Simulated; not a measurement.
System: AlH3, charge 0, multiplicity 1. 
Geometry from a B3LYP-D3(BJ)/def2-TZVP optimisation:
```
Al
H 1 1.5801
H 1 1.5801 2 120.00
H 1 1.5801 2 120.00 3 -180.00
```
Charge 0, spin multiplicity 1.

Atomisation energy built up term by term with the program (kcal/mol; UHF references for open shells; valence terms freeze the core; atomic spin-orbit terms are left out). CBS marks a two-point X^-3 extrapolation of the correlation energy; Hartree-Fock from the larger set (for Q and 5 zeta extrapolated as (X+1)exp(-9√X)).

```tsv
term	basis	kcal/mol
Hartree-Fock	CBS(cc-pV(Q+d)Z,cc-pV(5+d)Z)	…
CCSD correlation	CBS(cc-pV(Q+d)Z,cc-pV(5+d)Z)	44.75
(T)	CBS(cc-pV(Q+d)Z,cc-pV(5+d)Z)	…
CCSDT - CCSD(T)	cc-pV(D+d)Z	0.00
(Q)	cc-pV(D+d)Z	0.02
core correlation	cc-pwCVTZ	-0.95
scalar relativity (X2C)	cc-pVTZ-DK against cc-pVTZ	-0.41
sum: De		…
```

Task: Some entries are withheld; supply them.

Result: 
- Hartree-Fock, kcal/mol: 168.72
- (T), kcal/mol: 0.31
- sum: De, kcal/mol: 212.4
